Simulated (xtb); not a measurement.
CHN, charge -1, doublet, at the geometry of the source list (a state made from the parent by changing its charge; the spin is typed, not shown lowest). Base run: GFN2-xTB (xtb).

Geometry (Å):
```xyz
3

C      1.0888     0.1869     0.0000
N     -0.0527    -0.0090     0.0000
H     -1.0362    -0.1779     0.0000
```
Charge -1, spin multiplicity 2.
All else is at xtb's defaults.
Base energy -5.48282 Eh.

Variants of this job, named by their change:

```json
[
 {"change": "base", "ΔE vs base (kJ/mol)": "0.00", "G_solv (kcal/mol)": "-", "SCF cycles": "11"},
 {"change": "alpb = thf", "ΔE vs base (kJ/mol)": "-251.8", "G_solv (kcal/mol)": "-60.26", "SCF cycles": "10"},
 {"change": "etemp = 10000", "ΔE vs base (kJ/mol)": "-118.5", "G_solv (kcal/mol)": "-", "SCF cycles": "11"},
 {"change": "gbsa = toluene", "ΔE vs base (kJ/mol)": "-245.0", "G_solv (kcal/mol)": "-59.15", "SCF cycles": "11"},
 {"change": "acc = 1000", "ΔE vs base (kJ/mol)": "0.38", "G_solv (kcal/mol)": "-", "SCF cycles": "5"},
 {"change": "alpb = chcl3", "ΔE vs base (kJ/mol)": "-281.6", "G_solv (kcal/mol)": "-67.69", "SCF cycles": "11"}
]
```

ALPB and GBSA are two models with their own fitted parameters for each solvent, which aren't always the measured dielectric constant.
